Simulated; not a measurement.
Band gap (eV) of solids with layered or chain structures (trigonal Se, TlInSe₂ and TlGaTe₂ are built of chains, the rest of layers), at two levels: HSE06 (PAW), and HSE06+SOC (plane waves, PAW).

HSE06 values are at the measured cell, HSE06+SOC values at the measured cell.

```
solid                      HSE06  HSE06+SOC  shift (eV)
-------------------------  -----  ---------  ----------
TlInSe₂ (I4/mcm, No. 140)   1.12       0.91       -0.21
litharge SnO                0.42       0.41       -0.01
1T (CdI2-type) MgI₂         4.45       4.09       -0.36
1T (CdI2-type) HfS₂         1.85       1.84       -0.01
trigonal Se                 1.78       1.75       -0.03
TlGaTe₂ (I4/mcm, No. 140)   0.83       0.69       -0.14
tetradymite Bi₂Te₃          0.64       0.21       -0.43
1T (CdI2-type) SnSe₂        1.17       1.10       -0.07
1T (CdI2-type) SnS₂         2.25       2.25        0.00
1T (CdI2-type) CdI₂         3.31       2.97       -0.34
```

The shifts run from -0.43 eV to 0.00 eV, with a median of -0.10 eV.

Over all 10 rows HSE06+SOC is the larger in 0.

Database compounds that came out metallic weren't drawn.

Run without spin polarisation: TlInSe2, litharge SnO, 1T (CdI2-type) MgI2, 1T (CdI2-type) HfS2, trigonal Se, TlGaTe2, tetradymite Bi2Te3, 1T (CdI2-type) SnSe2, 1T (CdI2-type) SnS2, 1T (CdI2-type) CdI2.

Levels without +SOC have no spin–orbit coupling; where heavier elements are present it shifts gaps, mostly down, and can invert bands. Density-functional gaps are differences of (generalised) Kohn–Sham levels. The program's density-functional and Hartree–Fock values are scalar-relativistic unless marked +SOC, with PAW data made under PBE.
